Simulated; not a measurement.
The input, for the program:

```yaml
crystal:
  periodic: [false, false, false]
  atoms:
    - {symbol: B, position_ang: [0.000000, -0.229810, 0.738801]}
    - {symbol: N, position_ang: [0.000000, 0.042843, -0.739188]}
    - {symbol: H, position_ang: [0.000000, 1.869539, 2.347764]}
basis:
  gaussian: {orbitals: aug-cc-pVDZ, point_charges: [{charge: 1.00, position_ang: [3.828, 0.406, -0.966]}]}
magnetization: {spin_polarized: false, initial_magnetization: 3}
correlation: {method: ccsd_t, electrons: all}
accuracy: high
```

```sh
$ dft run in.yaml --threads 1 --pin off --events-out ev --progress --plain --max-ram 2393MiB
```

Q: Roughly how long does this take on 1 thread of Arm Neoverse V1, shared host, and how much host memory?

A: 29 s wall and 0.33 GiB.

```
1052 factors; integrals over basis functions are off by at most 2.9e-9 eV
mean field evaluation 1: about -2160.2517 eV, gradient 1.9e1 eV
mean field evaluation 2: about -2160.2523 eV, gradient 1.9e1 eV
mean field evaluation 4: about -2162.1431 eV, gradient 4.1e0 eV
mean field evaluation 8: about -2162.4687 eV, gradient 5.4e-1 eV
mean field evaluation 16: about -2162.4771 eV, gradient 4.1e-7 eV
mean field evaluation 32: about -2162.4757 eV, gradient 4.5e-2 eV
mean field evaluation 64: about -2162.3447 eV, gradient 1.7e0 eV
mean field evaluation 96: about -2162.5385 eV, gradient 2.1e0 eV
mean field evaluation 128: about -2162.3874 eV, gradient 9.7e-1 eV
mean field evaluation 160: about -2162.4771 eV, gradient 2.5e-3 eV
...
cycle  18  -6.26358741 eV  change    8.9e-9 eV  update   8.9e-8
cycle  19  -6.26358737 eV  change    4.5e-8 eV  update   5.5e-8
cycle  20  -6.26358734 eV  change    3.0e-8 eV  update   3.2e-8
cycle  21  -6.26358733 eV  change    9.5e-9 eV  update   1.8e-8
cycle  22  -6.26358732 eV  change    5.3e-9 eV  update   1.0e-8
cycle  23  -6.26358732 eV  change   2.5e-10 eV  update   5.3e-9
cycle  24  -6.26358732 eV  change   8.2e-11 eV  update   2.8e-9
cycle  25  -6.26358732 eV  change   -1.6e-9 eV  update   1.7e-9
cycle  26  -6.26358732 eV  change  -4.5e-10 eV  update   1.1e-9
cycle  27  -6.26358732 eV  change  -8.8e-10 eV  update  7.0e-10
perturbative correction -0.36314981 eV, -0.0133455094 hartree
Total energy: -2169.10382782 eV, -79.7130954010 hartree
```
